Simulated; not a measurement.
Input for the program: R-B2PLYP/def2-TZVPPD on CH3F (SMILES CF) with ghost functions. Files ending in .json are basis or fitting sets from the Basis Set Exchange.

Input:
```yaml
crystal:
  periodic: [false, false, false]
  atoms:
    - {symbol: C, position_ang: [0.36766658, 0.66827527, -0.22414263]}
    - {symbol: F, position_ang: [-1.00917104, 0.55200367, -0.02614237]}
    - {symbol: H, position_ang: [0.58069407, 1.67532978, -0.58369717]}
    - {symbol: H, position_ang: [0.87130459, 0.48736240, 0.72435410]}
    - {symbol: H, position_ang: [0.67317594, -0.07022206, -0.96585117]}
basis:
  gaussian:
    orbitals: def2-TZVPPD.json
    ghost_atoms:
      - {symbol: C, position_ang: [-1.32126047, -0.24738928, 3.25670124]}
      - {symbol: C, position_ang: [-0.13717790, -0.29333688, 3.83006328]}
      - {symbol: F, position_ang: [1.00320928, -0.03387362, 3.14746683]}
      - {symbol: H, position_ang: [-1.44401284, -0.00010440, 2.21108996]}
      - {symbol: H, position_ang: [-2.19661773, -0.46395313, 3.85153730]}
      - {symbol: H, position_ang: [0.06923483, -0.53121459, 4.86501523]}
hamiltonian:
  xc: {name: B2PLYP}
magnetization: {spin_polarized: false}
correlation: {electrons: outside_noble_gas}
scf: {lower_state_search: off}
```

The log:

```
WARN dft: RAYON_NUM_THREADS=1 ignored (pool sized by the plan → 1); use --threads N
Functional definition: B2PLYP
these checks for a lower state are left out or cut short: stability, starts, cluster_reference, orbital_swaps, neighbouring_geometries, increment
integrals: 0.86 GiB planned
1733 factors; integrals over basis functions are off by at most 9.7e-4 eV
mean field: 1.53 GiB planned
mean field evaluation 1: about -3796.7565 eV, gradient 2.5e1 eV
mean field evaluation 2: about -3796.7563 eV, gradient 2.5e1 eV
mean field evaluation 4: about -3797.9399 eV, gradient 3.0e0 eV
mean field evaluation 8: about -3797.9532 eV, gradient 8.6e-3 eV
mean field evaluation 16: about -3797.9532 eV, gradient 3.0e-7 eV
mean field -3797.95324605 eV, -139.5722074471 hartree, gradient 3.0e-7 eV, S^2 0.000000; 0 other end points of the search recorded, 0 dependent functions left out
2 core orbitals not correlated
reference -3797.95337369 eV, -139.5722121378 hartree; 7, 7 occupied and 284, 284 virtual orbitals, 1733 factors
second order -14.09724878 eV of doubles, -0.00000000 eV of singles
Total energy: -3801.75963086 eV, -139.7120895088 hartree
Checks for a lower state left out: stability, starts, cluster_reference, orbital_swaps, neighbouring_geometries, increment
```

The calculation finished and met its thresholds.

Cost: roughly 6 core-seconds.
